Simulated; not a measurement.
Results of PBE (PAW) for fcc Au.

Run with plane-wave cutoff 520 eV, 28×28×28 k mesh, Fermi–Dirac smearing of the program's default width, scalar-relativistic PAW data made under PBE.

Computed at the level's own relaxed cell.

Hill averages of the elastic tensor: K = 139.4 GPa, G = 21.5 GPa. Volume 17.976 Å³/atom, mean atomic mass 196.967 u.

**Question.** Work out the density, the sound velocities of a polycrystal and the elastic Debye temperature, and Pugh's ratio at this level.

**Answer.** ρ = 1.66054 × 196.967/17.976 = 18.195 g/cm³. v_l = √[(K + 4G/3)/ρ] = 3.039 km/s and v_t = √(G/ρ) = 1.087 km/s. The mean follows from 3/v_m³ = 1/v_l³ + 2/v_t³: v_m = 1.235 km/s. Θ_D = (ħ/k_B) v_m (6π²/V)^(1/3) = 76.38 K Å s/km × 1.235 × 1.4879 Å⁻¹ = 140 K, counting all atoms of the cell. K/G = 6.48, to be set beside Pugh's rough bound of 1.75 between brittle and ductile metals.
